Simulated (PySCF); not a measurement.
## Which basis set comes closest?

Molecule: `CPC=C`, C3H7P.

Numbering as in the mapped SMILES `[CH2:1]=[CH:2][PH:3][CH3:4]`; H(Xn) means a hydrogen on atom n. Ha(C1) is cis to P3; Hb(C1) is trans to P3.

Geometry PBE0-D3(BJ)/def2-SVP throughout; GIAO in PySCF, gas phase, one conformer, non-relativistic; equivalent atoms averaged; functional PBE0.

Reference values (measured; solution; Yu. Yu. Rusakov, I. L. Rusakova, Phys. Chem. Chem. Phys. 2023, supporting information (pecS-n basis sets for 31P)): δ(P3) = -80.5 ppm vs 85 % H3PO4. Computed shifts are taken against H3PO4, calculated as an isolated molecule at each level.

**Question.** How do the basis sets STO-3G, 6-31G, 6-31G*, def2-SVP, 6-311+G(2d,p), def2-TZVP perform against the reference? Times are CPU seconds on 1 thread of an Arm Neoverse V1, shared host.

**Answer.** 
```csv
basis set,functions,P3,abs. error P,core-s
STO-3G,31,-33.5,47.0,2.2
6-31G,54,-111.3,30.8,4
6-31G*,74,-63.5,17.0,5
def2-SVP,95,-71.1,9.4,5.8
"6-311+G(2d,p)",158,-80.4,0.1,12
def2-TZVP,172,-79.5,1.0,17
```

For 31P the closest is 6-311+G(2d,p) (0.1 ppm) and the furthest STO-3G (47.0 ppm). Where a smaller basis beats a larger one, errors probably cancel. One molecule is a small sample, and vibrational and solvent effects are absent from the calculation.

A small basis that lands close on one nucleus may do so by chance; judge by the trend and by all nuclei.
